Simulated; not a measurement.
Results of r²SCAN (plane waves, PAW) for rock-salt SrSe.

Numerical settings: plane-wave cutoff 560 eV, 10×10×10 k mesh, Fermi–Dirac smearing 0.01 eV, scalar-relativistic PAW data made under PBE.

The cell has the measured lattice: a = b = c = 6.2340 Å, α = β = γ = 90.00°.

**Question.** Give the computed band gap, smallest direct gap on the k points sampled and Γ–Γ gap.

**Answer.** 
- band gap = 2.63 eV
- smallest direct gap on the k points sampled = 3.22 eV
- Γ–Γ gap = 3.75 eV

Note: cell and atoms aren't relaxed at this level (pressure 0.9 GPa).

Spin–orbit coupling is not included.

The program is a first-principles code.
